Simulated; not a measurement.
C3H6OS can be A, `CCSC=O`, or B, `OC1CCS1`.

Computed with an electronic-structure code on PBE0-D4/def2-TZVP structures; ΔE is electronic, products minus reactants. CBS: MP2 limit from def2 TZ/QZ plus the TZ coupled-cluster correction, frozen cores. DFT in def2-TZVPP. B3LYP here is the variant with VWN-RPA as its local correlation; programs differ in this. One conformer a species, not always the lowest.

Problem. Which isomer does CCSD(T)/CBS put lower? Give the gap. (Estimate.)

Solution. The calculation gave: A, by 13.9 kcal/mol.

Problem. Give E(B) − E(A) in kcal/mol with ωB97M-V, PBE-D4, B3LYP-D4, HF/def2-TZVPP, CCSD(T)/def2-TZVPP, CCSD/def2-TZVPP, r2SCAN-D4. (An estimate is asked.)

Solution. The program gave: ωB97M-V 14.1, PBE-D4 17.5, B3LYP-D4 19.1, HF/def2-TZVPP 17.3, CCSD(T)/def2-TZVPP 14.7, CCSD/def2-TZVPP 13.8, r2SCAN-D4 18.5. None reverses the order clearly.

Largest T1 diagnostic: 0.015.

In def2-TZVPP, CCSD(T) changes the Hartree–Fock value by −2.6 kcal/mol (the triples alone add +0.9 kcal/mol) and MP2 changes it by −3.0 kcal/mol. From PBE to PBE0 (25 % exact exchange), in def2-TZVPP and without D4, E(B) − E(A) moves by −3.8 kcal/mol.

Wall times of runs on species here (11 atoms): PBE-D4/def2-TZVPP single point (2 runs), 2.2 to 2.4 s each; CCSD(T)/def2-TZVPP single point (2 runs), 2 to 2.5 min each. They ran on 4 threads of Arm Neoverse V1 or Arm Neoverse V2. The hosts were shared with other jobs. The program was a development build.
